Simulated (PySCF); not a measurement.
# CH5MgN (SMILES [CH3][Mg][NH2]): a first try and a second

Aim: a geometry optimisation of CH5MgN at HF/pcseg-1.

Program for the calculation: PySCF 2.14.0.

7 further runs of the same task are left out: 1 that didn't finish, 6 set aside as unsound or not needed.

### Step 1. Starting point

The species is CH5MgN (8 atoms), meant as a singlet with charge 0. SMILES: `[CH3][Mg][NH2]`. Geometry: relaxed at PBE0-D4/def2-TZVP. The run starts from this shape.

Bond lengths: C1–Mg2 2.079 Å, Mg2–N3 1.892 Å, C1–H4 1.095 Å, C1–H5 1.095 Å, C1–H6 1.095 Å, N3–H7 1.009 Å, N3–H8 1.009 Å. Angles: C1–Mg2–N3 180.0°, Mg2–C1–H4 111.7°, Mg2–C1–H5 111.8°, Mg2–C1–H6 111.8°, Mg2–N3–H7 126.6°, Mg2–N3–H8 126.6°, H4–C1–H5 107.1°, H4–C1–H6 107.0°, H5–C1–H6 107.2°, H7–N3–H8 106.8°.

### Step 2. Try one

run.py

```python
from pyscf import gto, scf
from pyscf.geomopt.geometric_solver import kernel as optimise

mol = gto.Mole()
mol.atom = '''
C     -1.991015     2.309623    -1.220763
Mg     0.405913    -0.452967     0.215618
N      2.585334    -2.968382     1.523308
H     -3.652085     1.480222    -2.133690
H     -1.046719     3.487679    -2.634467
H     -2.683033     3.572716     0.263806
H      4.173838    -2.680199     2.539414
H      2.381811    -4.856218     1.341517
'''
mol.verbose = 3
mol.basis = 'pcseg-1'
mol.charge = 0
mol.max_memory = 1860
mol.unit = 'bohr'
mol.build()

mf = scf.RHF(mol)
mf.max_cycle = 3
converged, mol_eq = optimise(mf, maxsteps=30, coordsys='hdlc')
print('converged:', converged)
print(mol_eq.tostring())

mf.reset(mol_eq)
mol = mol_eq
mf.kernel()
e_final = mf.e_tot
print('Final energy', e_final)
```

Started as:

```console
$ OMP_NUM_THREADS=1 python run.py
```

The program printed:

```text
coordsys                  hdlc
maxiter                   30
----------------------------------------------------------
Custom engine selected.
Bonds will be generated from interatomic distances less than 1.20 times sum of covalent radii
24 internal coordinates being used (instead of 24 Cartesians)
Internal coordinate system (atoms numbered from 1):
Distance 1-2
Distance 1-4
Distance 1-5
Distance 1-6
Distance 2-3
Distance 3-7
Distance 3-8
Angle 2-1-4
Angle 2-1-5
Angle 2-1-6
Angle 4-1-5
Angle 4-1-6
Angle 5-1-6
Angle 2-3-8
Angle 7-3-8
Out-of-Plane 3-7-2-8
Dihedral 4-1-3-7
Dihedral 4-1-3-8
Dihedral 5-1-3-7
Dihedral 5-1-3-8
Dihedral 6-1-3-7
Dihedral 6-1-3-8
Cartesian-X 1
Cartesian-X 2
Cartesian-X 3
Cartesian-X 4
Cartesian-X 5
Cartesian-X 6
Cartesian-X 7
Cartesian-X 8
Cartesian-Y 1
Cartesian-Y 2
Cartesian-Y 3
Cartesian-Y 4
Cartesian-Y 5
Cartesian-Y 6
Cartesian-Y 7
Cartesian-Y 8
Cartesian-Z 1
Cartesian-Z 2
Cartesian-Z 3
Cartesian-Z 4
Cartesian-Z 5
Cartesian-Z 6
Cartesian-Z 7
Cartesian-Z 8
> ===== Optimization Info: ====
> Job type: Energy minimization
> Maximum number of optimization cycles: 30
> Initial / maximum trust radius (Angstrom): 0.100 / 0.300
> Convergence Criteria:
> Will converge when all 5 criteria are reached:
>  |Delta-E| < 1.00e-06
>  RMS-Grad  < 3.00e-04
>  Max-Grad  < 4.50e-04
>  RMS-Disp  < 1.20e-03
>  Max-Disp  < 1.80e-03
> === End Optimization Info ===

Geometry optimization cycle 1
Cartesian coordinates (Angstrom)
 Atom        New coordinates             dX        dY        dZ
   C  -1.053600   1.222200  -0.646000    0.000000 -0.000000  0.000000
  Mg   0.214800  -0.239700   0.114100    0.000000  0.000000  0.000000
   N   1.368100  -1.570800   0.806100    0.000000  0.000000 -0.000000
   H  -1.932600   0.783300  -1.129100    0.000000 -0.000000  0.000000
   H  -0.553900   1.845600  -1.394100    0.000000  0.000000  0.000000
   H  -1.419800   1.890600   0.139600    0.000000  0.000000  0.000000
   H   2.208700  -1.418300   1.343800    0.000000  0.000000  0.000000
   H   1.260400  -2.569800   0.709900    0.000000  0.000000  0.000000
SCF not converged.
SCF energy = -294.782547105141
--------------- RHF_Scanner gradients ---------------
         x                y                z
0 C     0.0071081996    -0.0080570746     0.0042589601
1 Mg    -0.0046530682     0.0053996338    -0.0027879025
2 N    -0.0022731562     0.0025483715    -0.0013823109
3 H    -0.0003099807    -0.0012551992    -0.0001364373
4 H     0.0011871401    -0.0001459369    -0.0003757437
5 H     0.0002930558    -0.0001072682     0.0012162050
6 H     0.0008773021     0.0026721817     0.0006413533
7 H    -0.0022294924    -0.0010547081    -0.0014341240
----------------------------------------------
cycle 1: E = -294.782547105  dE = -294.783  norm(grad) = 0.0150676
RuntimeError: Nuclear gradients of <pyscf.scf.hf.RHF_Scanner object> not converged
```

Wall time 2.9 s (1 thread of Arm Neoverse V1, shared host); peak memory 0.15 GiB.

### Step 3. Reading the log

No converged result was reached.

The telling line is `RuntimeError: Nuclear gradients of <pyscf.scf.hf.RHF_Scanner object> not converged`. The cause is that the iteration cap is too low for convergence. To mend it: iteration cap at its default in place of 3.

### Step 4. The mended input

input.py

```python
# [CH3][Mg][NH2]
from pyscf import gto, scf
from pyscf.geomopt.geometric_solver import kernel as optimise

mol = gto.Mole()
mol.atom = '''
C     -1.991015     2.309623    -1.220763
Mg     0.405913    -0.452967     0.215618
N      2.585334    -2.968382     1.523308
H     -3.652085     1.480222    -2.133690
H     -1.046719     3.487679    -2.634467
H     -2.683033     3.572716     0.263806
H      4.173838    -2.680199     2.539414
H      2.381811    -4.856218     1.341517
'''
mol.unit = 'bohr'
mol.max_memory = 1860
mol.verbose = 4
mol.spin = 0
mol.basis = 'pcseg-1'
mol.build()

hf = scf.RHF(mol)
converged, mol_eq = optimise(hf, maxsteps=100, coordsys='hdlc')
print('converged:', converged)
print(mol_eq.tostring())

hf.reset(mol_eq)
mol = mol_eq
hf.kernel()
energy = hf.e_tot
print('Final energy', energy)
```

Started as:

```console
$ OMP_NUM_THREADS=1 python input.py
```

The program printed:

```text
PySCF version 2.14.0

[... 82 lines left out ...]
> Convergence Criteria:
> Will converge when all 5 criteria are reached:
[... 59 lines left out ...]
converged SCF energy = -294.783487961188
[... 12 lines left out ...]
Step    0 : Gradient = 5.968e-03/9.737e-03 (rms/max) Energy = -294.7834879612
[... 49 lines left out ...]
converged SCF energy = -294.783999763401
[... 60 lines left out ...]
converged SCF energy = -294.784155295636
[... 58 lines left out ...]
converged SCF energy = -294.784173332446
[... 56 lines left out ...]
converged SCF energy = -294.784174771817
[... 56 lines left out ...]
converged SCF energy = -294.784175009563
[... 14 lines left out ...]
Converged! =D
[... 1 line left out ...]
converged: True
[... 43 lines left out ...]
converged SCF energy = -294.784175009558
Final energy -294.78417500955845
```

Run time: 16 s. Hardware: 1 thread of Arm Neoverse V1, shared host; peak memory 0.24 GiB.

The path in brief:

```csv
step,energy from the first frame kept (eV),largest force (eV/Å)
0,0.0000,0.5007
1,-0.0139,0.1486
2,-0.0182,0.0706
3,-0.0186,0.0347
4,-0.0187,0.0146
5,-0.0187,0.0028
```

After the run. Bond lengths: C1–Mg2 2.129 Å, Mg2–N3 1.904 Å, C1–H4 1.092 Å, C1–H5 1.091 Å, C1–H6 1.091 Å, N3–H7 1.004 Å, N3–H8 1.004 Å. Angles: C1–Mg2–N3 180.0°, Mg2–C1–H4 111.9°, Mg2–C1–H5 112.0°, Mg2–C1–H6 112.0°, Mg2–N3–H7 127.2°, Mg2–N3–H8 127.1°, H4–C1–H5 106.8°, H4–C1–H6 106.8°, H5–C1–H6 106.9°, H7–N3–H8 105.7°.

### Step 5. Summary of results

At HF/pcseg-1:

| quantity | value |
| --- | --- |
| total energy at the end | -294.78418 Eh |
| dipole moment | 0.32 D |
| HOMO energy | -9.31 eV |
| LUMO energy | 1.48 eV |
| HOMO–LUMO gap | 10.79 eV |

The optimisation took 5 steps and changed the energy by -0.019 eV.
